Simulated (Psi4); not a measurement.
# CAM-B3LYP/heavy-aug-cc-pVDZ (sweep point 3) run of CH4OSi (SMILES CO[SiH]), part 2 of 2

Psi4 1.11. Earlier steps stand in the parts before.

## (3) The doublet cation at the same level

Contents of job.py:

```python
import psi4

psi4.set_memory('1600 MB')
psi4.set_num_threads(1)
psi4.set_output_file('ch4osi.out', False)

geom = psi4.geometry("""
1 2
C     -0.512400     0.485500    -0.338500
O     -0.443200    -0.446500     0.717600
Si     0.796900    -1.387300     1.229900
H     -1.296400     0.180800    -1.035500
H      0.443800     0.547500    -0.868700
H     -0.769300     1.467500     0.065400
H      1.841700    -0.915600     0.184100
symmetry c1
""")

options = {'basis': 'heavy-aug-cc-pVDZ', 'reference': 'uks', 'puream': True, 'scf_type': 'pk', 'dft_radial_points': 99, 'dft_spherical_points': 590, 'maxiter': 150}
psi4.set_options(options)

e = psi4.energy('CAM-B3LYP')
print('E =', round(e, 9))
```

Run with:

```sh
python job.py
```

ch4osi.out:

```text
Psi4 1.11 release

   => Loading Basis Set <=

    Name: HEAVY-AUG-CC-PVDZ
    Role: ORBITAL
    Keyword: BASIS

         ---------------------------------------------------------
                                   SCF
                              UKS Reference
                        1 Threads,   1525 MiB Core
         ---------------------------------------------------------

  ==> Geometry <==

    Molecular point group: c1
    Full point group: C1

    Geometry (in Angstrom), charge = 1, multiplicity = 2:

       Center              X                  Y                   Z               Mass
    ------------   -----------------  -----------------  -----------------  -----------------
         C           -0.667035013097     1.132764478532    -1.007750371504    12.000000000000
         O           -0.597835013097     0.200764478532     0.048349628496    15.994914619570
         SI           0.642264986903    -0.740035521468     0.560649628496    27.976926534650
         H           -1.451035013097     0.828064478532    -1.704750371504     1.007825032230
         H            0.289164986903     1.194764478532    -1.537950371504     1.007825032230
         H           -0.923935013097     2.114764478532    -0.603850371504     1.007825032230
         H            1.687064986903    -0.268335521468    -0.485150371504     1.007825032230

  Running in c1 symmetry.

  Rotational constants: A =      1.64706  B =      0.19858  C =      0.18332 [cm^-1]
  Rotational constants: A =  49377.58223  B =   5953.28819  C =   5495.89661 [MHz]
  Nuclear repulsion =  101.069904478392957

  Charge       = 1
  Multiplicity = 2
  Electrons    = 31
  Nalpha       = 16
  Nbeta        = 15

  ==> Algorithm <==

  SCF Algorithm Type is PK.
  DIIS enabled.
  MOM disabled.
  Fractional occupation disabled.
  Guess Type is SAD.
  Energy threshold   = 1.00e-06
  Density threshold  = 1.00e-06
  Integral threshold = 1.00e-12

  ==> Primary Basis <==

  Basis Set: HEAVY-AUG-CC-PVDZ
    Blend: HEAVY-AUG-CC-PVDZ
    Number of shells: 41
    Number of basis functions: 93
    Number of Cartesian functions: 99
    Spherical Harmonics?: true
    Max angular momentum: 2

  ==> DFT Potential <==

   => LibXC <=

    Version 7.1.2

   => Composite Functional: CAM-B3LYP <=

    CAM-B3LYP Hyb-GGA Exchange-Correlation Functional

    Deriv               =              1
    GGA                 =           TRUE
    Meta                =          FALSE

    Exchange Hybrid     =           TRUE
    MP2 Hybrid          =          FALSE

   => Exchange Functionals <=

    0.3500         Becke 88 [omega = 0.3300]
    0.4600   Short-range recipe for B88 functional - erf [omega = 0.3300]

   => Exact (HF) Exchange <=

    0.4600            HF,LR [omega = 0.3300]
    0.1900               HF

   => Correlation Functionals <=

    0.1900   Vosko, Wilk & Nusair (VWN5)
    0.8100   Lee, Yang & Parr

   => LibXC Density Thresholds  <==

    XC_HYB_GGA_XC_CAM_B3LYP:  1.00E-14

   => Molecular Quadrature <=

    Radial Scheme          =       TREUTLER
    Pruning Scheme         =           NONE
    Nuclear Scheme         =       TREUTLER

    Blocking Scheme        =         OCTREE
    BS radius alpha        =              1
    Pruning alpha          =              1
    Radial Points          =             99
    Spherical Points       =            590
    Total Points           =         392536
    Total Blocks           =           2828
    Max Points             =            256
    Max Functions          =             93
    Weights Tolerance      =       1.00E-15

  ==> Integral Setup <==

  Using in-core PK algorithm.
   Calculation information:
      Number of atoms:                   7
      Number of AO shells:              41
      Number of primitives:            123
      Number of atomic orbitals:        99
      Number of basis functions:        93

      Integral cutoff                 1.00e-12
      Number of threads:                 1

  Performing in-core PK
  Using 28665018 doubles for integral storage.
  We computed 371036 shell quartets total.
  Whereas there are 371091 unique shell quartets.

  Computing range-separated integrals for PK
  We computed 371036 wK shell quartets total.
  Whereas there are 371091 wK unique shell quartets.

  ==> DiskJK: Disk-Based J/K Matrices <==

    J tasked:                  Yes
    K tasked:                  Yes
    wK tasked:                 Yes
    Omega:               3.300E-01
    Memory [MiB]:              570
    Schwarz Cutoff:          1E-12

  Cached 50.0% of DFT collocation blocks in 0.502 [GiB].

  Minimum eigenvalue in the overlap matrix is 1.0143039976E-03.
  Reciprocal condition number of the overlap matrix is 1.3838765720E-04.
    Using symmetric orthogonalization.

  ==> Pre-Iterations <==

  SCF Guess: Superposition of Atomic Densities via on-the-fly atomic UHF (no occupation information).

   -------------------------
    Irrep   Nso     Nmo
   -------------------------
     A         93      93
   -------------------------
    Total      93      93
   -------------------------

  ==> Iterations <==

                        Total Energy        Delta E     RMS |[F,P]|

   @UKS iter SAD:  -404.48257619817031   -4.04483e+02   0.00000e+00
   @UKS iter   1:  -404.64143089184836   -1.58855e-01   6.75946e-03 ADIIS/DIIS
   @UKS iter   2:  -403.95237867121881    6.89052e-01   1.49571e-02 ADIIS/DIIS
   @UKS iter   3:  -404.82626961771678   -8.73891e-01   1.25915e-03 ADIIS/DIIS
   @UKS iter   4:  -404.83221270664706   -5.94309e-03   6.05436e-04 ADIIS/DIIS
   @UKS iter   5:  -404.83388131784778   -1.66861e-03   1.07180e-04 ADIIS/DIIS
   @UKS iter   6:  -404.83407197154054   -1.90654e-04   4.02200e-05 DIIS
   @UKS iter   7:  -404.83412049523497   -4.85237e-05   1.59563e-05 DIIS
   @UKS iter   8:  -404.83412760054756   -7.10531e-06   3.52493e-06 DIIS
   @UKS iter   9:  -404.83412796900097   -3.68453e-07   1.03077e-06 DIIS
   @UKS iter  10:  -404.83412799857638   -2.95754e-08   4.01127e-07 DIIS
  Energy and wave function converged.

  ==> Post-Iterations <==

   Electrons on quadrature grid:
      Nalpha   =   16.0000003260 ; deviation = 3.260e-07
      Nbeta    =   15.0000002989 ; deviation = 2.989e-07
      Ntotal   =   31.0000006249 ; deviation = 6.249e-07

   @Spin Contamination Metric:   1.017722425E-02
   @S^2 Expected:                7.500000000E-01
   @S^2 Observed:                7.601772243E-01
   @S   Expected:                5.000000000E-01
   @S   Observed:                5.000000000E-01

    Orbital Energies [Eh]
    ---------------------

    Alpha Occupied:

       1A    -66.569462     2A    -19.484053     3A    -10.504674
       4A     -5.704398     5A     -4.065768     6A     -4.063402
       7A     -4.060885     8A     -1.348393     9A     -0.990035
      10A     -0.851105    11A     -0.760331    12A     -0.734638
      13A     -0.723343    14A     -0.607790    15A     -0.602850
      16A     -0.598112

    Alpha Virtual:

      17A     -0.288191    18A     -0.187292    19A     -0.124979
      20A     -0.113948    21A     -0.088362    22A     -0.079497
      23A     -0.079192    24A     -0.061148    25A     -0.051552
      26A     -0.042792    27A     -0.031261    28A     -0.024102
      29A      0.015064    30A      0.022873    31A      0.031052
      32A      0.059256    33A      0.062377    34A      0.068082
      35A      0.092627    36A      0.106460    37A      0.119702
      38A      0.136108    39A      0.169232    40A      0.193653
      41A      0.201723    42A      0.219021    43A      0.238462
      44A      0.258470    45A      0.268618    46A      0.300101
      47A      0.303646    48A      0.331645    49A      0.361757
      50A      0.373623    51A      0.383018    52A      0.388854
      53A      0.529582    54A      0.552297    55A      0.591882
      56A      0.616377    57A      0.631060    58A      0.685921
      59A      0.732990    60A      0.755269    61A      0.823005
      62A      0.873392    63A      0.926083    64A      1.026929
      65A      1.053352    66A      1.077891    67A      1.146690
      68A      1.174663    69A      1.222476    70A      1.273341
      71A      1.297456    72A      1.344721    73A      1.370431
      74A      1.396706    75A      1.560012    76A      1.606856
      77A      1.635047    78A      1.701226    79A      1.743309
      80A      1.794210    81A      1.910718    82A      2.029313
      83A      2.225110    84A      2.244595    85A      2.332521
      86A      2.369614    87A      2.457739    88A      2.669922
      89A      3.140831    90A      3.173819    91A      3.249920
      92A      3.269955    93A      3.370697

    Beta Occupied:

       1A    -66.566113     2A    -19.483278     3A    -10.504072
       4A     -5.699742     5A     -4.062612     6A     -4.058525
       7A     -4.054485     8A     -1.346481     9A     -0.984522
      10A     -0.831156    11A     -0.744624    12A     -0.735247
      13A     -0.702339    14A     -0.601479    15A     -0.598139

    Beta Virtual:

      16A     -0.371966    17A     -0.271357    18A     -0.168493
      19A     -0.119845    20A     -0.099687    21A     -0.083022
      22A     -0.076903    23A     -0.076548    24A     -0.056081
      25A     -0.050094    26A     -0.039992    27A     -0.030717
      28A     -0.017832    29A      0.019073    30A      0.027772
      31A      0.031852    32A      0.060813    33A      0.064715
      34A      0.072633    35A      0.093928    36A      0.109913
      37A      0.125093    38A      0.136799    39A      0.170029
      40A      0.196473    41A      0.202897    42A      0.229308
      43A      0.244261    44A      0.261167    45A      0.277735
      46A      0.305913    47A      0.316630    48A      0.348139
      49A      0.367056    50A      0.376698    51A      0.394259
      52A      0.397581    53A      0.543035    54A      0.552821
      55A      0.593467    56A      0.621486    57A      0.637404
      58A      0.700298    59A      0.741966    60A      0.756994
      61A      0.839113    62A      0.875163    63A      0.929788
      64A      1.030525    65A      1.057889    66A      1.083658
      67A      1.148057    68A      1.176609    69A      1.263194
      70A      1.279371    71A      1.298126    72A      1.345758
      73A      1.381119    74A      1.419243    75A      1.562519
      76A      1.607083    77A      1.637254    78A      1.735372
      79A      1.744170    80A      1.798253    81A      1.911760
      82A      2.032800    83A      2.225355    84A      2.245949
      85A      2.333248    86A      2.369966    87A      2.458595
      88A      2.671002    89A      3.141564    90A      3.174027
      91A      3.250329    92A      3.271957    93A      3.373721

    Final Occupation by Irrep:
              A
    DOCC [    15 ]
    SOCC [     1 ]
    NA   [    16 ]
    NB   [    15 ]

  @UKS Final Energy:  -404.83412799857638

   => Energetics <=

    Nuclear Repulsion Energy =            101.0699044783929565
    One-Electron Energy =                -750.6071981758542506
    Two-Electron Energy =                 271.6629284384111429
    DFT Exchange-Correlation Energy =     -26.9597627395262052
    Empirical Dispersion Energy =           0.0000000000000000
    VV10 Nonlocal Energy =                  0.0000000000000000
    Total Energy =                       -404.8341279985763776

  UHF NO Occupations:
  HONO-2 :   14  A 1.9993880
  HONO-1 :   15  A 1.9956467
  HONO-0 :   16  A 1.0000000
  LUNO+0 :   17  A 0.0043533
  LUNO+1 :   18  A 0.0006120
  LUNO+2 :   19  A 0.0000995
  LUNO+3 :   20  A 0.0000234

Computation Completed

Properties will be evaluated at   0.000000,   0.000000,   0.000000 [a0]

Properties computed using the SCF density matrix

 Multipole Moments:

 ------------------------------------------------------------------------------------
     Multipole            Electronic (a.u.)      Nuclear  (a.u.)        Total (a.u.)
 ------------------------------------------------------------------------------------

 L = 1.  Multiply by 2.5417464519 to convert [e a0] to [Debye]
 Dipole X            :          1.4424813           -0.3626770            1.0798043
 Dipole Y            :         -4.2060431            3.6121422           -0.5939009
 Dipole Z            :          4.2315115           -4.0483827            0.1831288
 Magnitude           :                                                    1.2458859

 ------------------------------------------------------------------------------------

	total time  =         31 seconds =       0.52 minutes
```

Standard output:

```text
E = -404.834127999
```

It took 33 s on 1 thread of AMD EPYC 9R14 (Zen 4), shared host; peak memory 1.1 GiB.

## (4) Outcome

What follows sums up all 2 parts.

Level: CAM-B3LYP/heavy-aug-cc-pVDZ (sweep point 3).

```
                                          quantity          value
                      singlet CH4OSi: total energy  -405.16397 Eh
                     singlet CH4OSi: dipole moment         1.68 D
                       singlet CH4OSi: HOMO energy       -7.84 eV
                       singlet CH4OSi: LUMO energy       -0.99 eV
                     singlet CH4OSi: HOMO–LUMO gap        6.86 eV
                      doublet cation: total energy  -404.83413 Eh
doublet cation: HOMO energy (highest over α and β)      -16.28 eV
 doublet cation: LUMO energy (lowest over α and β)      -10.12 eV
                              doublet cation: ⟨S²⟩          0.760
vertical ionisation energy (to the doublet cation)       8.975 eV
```

What this shows: Removing an electron at fixed nuclei costs 8.98 eV (866 kJ/mol). −ε(HOMO) before ionisation, 7.84 eV, is 1.13 eV below this ionisation energy.
